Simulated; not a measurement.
# AlO+ (triplet): PBE, r2SCAN, PBE0, B3LYP, wB97M-V, B2PLYP, RPA-PBE over vertical gaps between states, 6-31G

Aim: run AlO+ (triplet) with these functionals over vertical gaps between states, and hold them against the top wave-function level at the same points.

The runs use an electronic-structure code, Gaussian basis; 6-31G, all electrons in the functionals, frozen cores in the correlation of double hybrids and RPA.

Plan: PBE, r2SCAN, PBE0, B3LYP, wB97M-V, B2PLYP, RPA-PBE, at charge 1, triplet; charge 1, singlet; charge 1, quintet.

20 further runs of the same task are left out: 4 for a known fault of the program, 5 that didn't finish, 11 set aside as unsound or not needed.

**1. The geometry**

The geometry is a PBE0/def2-TZVP stationary point (not a proven minimum).

2 atoms, charge 1, spin multiplicity 3.

Atoms are counted from 1 here; the program's logs count them from 0.

Bond lengths: Al1–O2 1.733 Å.

No dispersion term is added; wB97M-V holds VV10 nonlocal correlation. B3LYP takes the VWN-RPA correlation.

The geometry shown and the zero of energy belong to the point charge 1, triplet. The yardstick, FCI, and other wave-function levels (R restricted, U unrestricted, valence and pair active spaces) come from earlier runs.

**2. PBE, charge 1, triplet**

Contents of in.yaml:

```yaml
crystal:
  periodic: [false, false, false]
  atoms:
    - {symbol: Al, position_ang: [0.000000, 0.000000, 0.000000]}
    - {symbol: O, position_ang: [0.000000, 0.000000, 1.732900]}
basis:
  gaussian: {orbitals: 6-31G}
total_charge: 1
magnetization: {spin_polarized: true, initial_magnetization: 2}
hamiltonian: {xc: {name: PBE}}
output: {orbitals: {seedname: orbitals}}
```

Started as:

```sh
$ dft run in.yaml --threads 1 --pin off --events-out ev --progress --plain --max-ram 2393MiB
```

After this run come: PBE, charge 1, singlet; PBE, charge 1, quintet; r2SCAN, charge 1, triplet; r2SCAN, charge 1, singlet; r2SCAN, charge 1, quintet; PBE0, charge 1, triplet; PBE0, charge 1, singlet; PBE0, charge 1, quintet; B3LYP, charge 1, triplet; B3LYP, charge 1, singlet; B3LYP, charge 1, quintet; wB97M-V, charge 1, triplet; wB97M-V, charge 1, singlet; wB97M-V, charge 1, quintet; B2PLYP, charge 1, triplet; B2PLYP, charge 1, singlet; B2PLYP, charge 1, quintet; RPA-PBE, charge 1, triplet; RPA-PBE, charge 1, singlet; RPA-PBE, charge 1, quintet.

**Question.** What will the summary of the whole plan be? Wanted: triplet to singlet, FCI; triplet to quintet, FCI; largest miss, PBE; largest miss, r2SCAN; largest miss, PBE0; largest miss, B3LYP; largest miss, wB97M-V; largest miss, B2PLYP; largest miss, RPA-PBE.

As calculated:

| quantity | value |
| --- | --- |
| triplet to singlet, FCI | 11.9 kJ/mol |
| triplet to quintet, FCI | 514.8 kJ/mol |
| largest miss, PBE | +59.7 kJ/mol (triplet to quintet) |
| largest miss, r2SCAN | +31.2 kJ/mol (triplet to quintet) |
| largest miss, PBE0 | +19.8 kJ/mol (triplet to quintet) |
| largest miss, B3LYP | +50.2 kJ/mol (triplet to quintet) |
| largest miss, wB97M-V | +60.6 kJ/mol (triplet to quintet) |
| largest miss, B2PLYP | +29.0 kJ/mol (triplet to quintet) |
| largest miss, RPA-PBE | +5.8 kJ/mol (triplet to quintet) |
| largest miss, RCCSD(T) | -2.1 kJ/mol (triplet to quintet) |
| largest miss, UCCSD(T) | -2.5 kJ/mol (triplet to quintet) |

Of the functionals, RPA-PBE keep the smallest largest miss at the points compared (at most 5.8 kJ/mol) and wB97M-V strays most (60.6 kJ/mol, at triplet to quintet). PBE, r2SCAN, PBE0, B3LYP, wB97M-V, B2PLYP, RPA-PBE clearly break the spin symmetry at some points (⟨S²⟩ up to 1.01 above the pure value), so energy there is bought with a mixed spin. Functionals and the yardstick converge differently with the basis, so part of each miss in 6-31G is the basis.

Cost: 35 timed runs behind this (inputs of 2 atoms) took 1.6 to 33 s of wall time each (median 7 s), on one thread of Intel Xeon at 2.5 GHz. Of these: PBE0/6-31G (3 runs), 2.1 to 10 s each; PBE/6-31G (3 runs), 2.3 to 17 s each; B3LYP/6-31G (3 runs), 1.6 to 8 s each; CCSD(T)/6-31G (5 runs), 4.4 to 9 s each; r2SCAN/6-31G (3 runs), 5.5 to 33 s each; wB97M-V/6-31G (3 runs), 7 to 31 s each. Each time covers all that its run computed. The hosts were shared with other jobs. The program was a development build.
